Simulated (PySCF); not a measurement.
Species: ethylisocyanate, C3H5NO.
Atom-mapped SMILES: `[CH3:1][CH2:2][N:3]=[C:4]=[O:5]` (hydrogens: H6, H7, H8 on C1; H9, H10 on C2)

Structure used (PBE0-D3(BJ)/def2-SVP), in Å, numbered top down from 1:
```
atom  x, y, z in Å
C1    -1.111   -0.379    0.067
C2    -0.161    0.805    0.011
N3     1.207    0.430   -0.124
C4     2.006   -0.460   -0.138
O5     2.865   -1.257   -0.168
H6    -2.149   -0.033    0.176
H7    -1.044   -0.980   -0.852
H8    -0.875   -1.031    0.922
H9    -0.424    1.465   -0.832
H10   -0.265    1.422    0.920
```

The closed-shell ground state was solved at several levels (PySCF, density fitting, gas phase, non-relativistic).

```csv
level,basis functions,total energy (Eh),HOMO (eV),LUMO (eV),gap (eV),dipole (D)
BHandHLYP/pcJ-1,185,-247.1619,-9.28,1.84,11.12,3.47
B3LYP/6-31G-J,80,-247.2673,-7.50,0.82,8.32,3.50
B3LYP/def2-TZVP,185,-247.4099,-7.74,0.40,8.14,3.22
B3LYP/cc-pVTZ,220,-247.4020,-7.69,0.51,8.20,3.17
B3LYP/pcJ-0,80,-246.8355,-7.72,0.79,8.51,3.47
```

(1) Estimate the row for B3LYP/aug-cc-pVTZ-J, a basis of 330 functions; the other rows only guide the guess.

(2) Over all these levels, which gives the widest orbital gap and which the narrowest?

(3) How much does the basis alone move the frontier levels among the 5 B3LYP rows (the withheld one included)?

(4) How far do the dipole and the HOMO energy spread over the levels?

## Answers

(1) Total energy -247.4116 Eh, HOMO -7.78 eV, LUMO -0.52 eV, gap 7.26 eV, dipole 3.27 D.

(2) BHandHLYP/pcJ-1 (global hybrid, 50 % exact exchange) has the widest, 11.12 eV, and B3LYP/aug-cc-pVTZ-J (global hybrid, 20 % exact exchange) the narrowest, 7.26 eV. Functional and basis both differ between the two, so the spread mixes both effects.

(3) The HOMO by 0.28 eV and the LUMO by 1.34 eV. By rising basis size (HOMO, LUMO in eV): 6-31G-J -7.50, 0.82; pcJ-0 -7.72, 0.79; def2-TZVP -7.74, 0.40; cc-pVTZ -7.69, 0.51; aug-cc-pVTZ-J -7.78, -0.52.

(4) The dipole runs from 3.17 to 3.50 D (mean 3.35 D) and the HOMO from -9.28 to -7.50 eV.

One conformer stands for the species.

Wall-clock times with 10 atoms in the input: B3LYP/pcJ-0 indirect spin-spin coupling, 4.4 s; B3LYP/6-31G-J indirect spin-spin coupling, 5 s; B3LYP/def2-TZVP indirect spin-spin coupling, 14 s; BHandHLYP/pcJ-1 indirect spin-spin coupling, 16 s; B3LYP/cc-pVTZ indirect spin-spin coupling, 19 s; B3LYP/aug-cc-pVTZ-J indirect spin-spin coupling, 38 s. They ran on one thread of Arm Neoverse V1. The times give a sense of scale, and aren't a controlled comparison. The hosts were shared with other jobs.
